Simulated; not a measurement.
Lattice parameter a (Å) of 28 elemental solids other than molecular ones, computed with PBE (PAW) and with r²SCAN (plane waves, PAW). The set holds measured phases with no doubt noted on the run or the magnetic state but for the caveats below. 105 more of the class have both values but aren't in it, for one of these reasons: built or high-temperature cells, doubts on the run or the magnetic state, unlike cells, values of zero, layered or molecular crystals, cells that aren't cubic. Solids without a value at one level (not run, failed, or a magnetic order lost), or held back for tests, aren't counted.

All rows, in order of the shift (worked out from unrounded values):

| solid | PBE | r²SCAN | shift (%) |
|---|---|---|---|
| diamond-structure Ge | 5.761 | 5.675 | -1.50 |
| fcc Cu | 3.629 | 3.577 | -1.45 |
| grey tin (α-Sn) | 6.655 | 6.566 | -1.34 |
| fcc Al | 4.040 | 3.992 | -1.19 |
| fcc Ni | 3.519 | 3.478 | -1.17 |
| fcc Ag | 4.147 | 4.104 | -1.05 |
| fcc Pb | 5.040 | 4.994 | -0.93 |
| fcc Pd | 3.943 | 3.908 | -0.88 |
| fcc Au | 4.158 | 4.125 | -0.80 |
| fcc Rh | 3.830 | 3.800 | -0.78 |
| fcc Pt | 3.970 | 3.940 | -0.75 |
| fcc Ir | 3.871 | 3.844 | -0.68 |
| bcc V | 2.997 | 2.982 | -0.48 |
| diamond-structure Si | 5.470 | 5.444 | -0.47 |
| bcc W | 3.184 | 3.169 | -0.46 |
| bcc Ta | 3.319 | 3.305 | -0.43 |
| diamond | 3.572 | 3.560 | -0.32 |
| bcc Mo | 3.161 | 3.151 | -0.31 |
| bcc Nb | 3.310 | 3.303 | -0.20 |
| bcc Na | 4.197 | 4.223 | +0.63 |
| fcc Ca | 5.526 | 5.568 | +0.75 |
| bcc Ba | 5.021 | 5.070 | +0.98 |
| fcc Sr | 6.030 | 6.101 | +1.18 |
| bcc K | 5.284 | 5.348 | +1.22 |
| bcc Li | 3.435 | 3.477 | +1.23 |
| bcc Fe | 2.831 | 2.866 | +1.24 |
| bcc Rb | 5.670 | 5.747 | +1.36 |
| bcc Cs | 6.162 | 6.273 | +1.80 |

The shift from PBE to r²SCAN has a median of -0.47 %, and eight in ten lie between -1.24 % and +1.23 %; r²SCAN is the larger in 9 of 28.

The program's runs of these crystals have no spin polarisation, but for bcc Fe, fcc Ni. A magnetic state wasn't tried for fcc Pd, bcc V, fcc Pt, fcc Rh with meta-GGA or hybrid levels, which favour moments.

Density-functional runs with spin start from parallel moments for bcc Fe, parallel moments for fcc Ni.

Spin–orbit coupling is left out, also for the solids with elements from indium on (bcc Ta, fcc Pt, bcc Ba, grey tin (α-Sn), bcc W, fcc Ir, bcc Cs, fcc Pb, fcc Au); its size isn't shown.

Caveats: the gap of the solid is closed in this run (PBE: diamond-structure Ge). The program's density-functional and Hartree–Fock values are scalar-relativistic unless marked +SOC, with PAW data made under PBE.
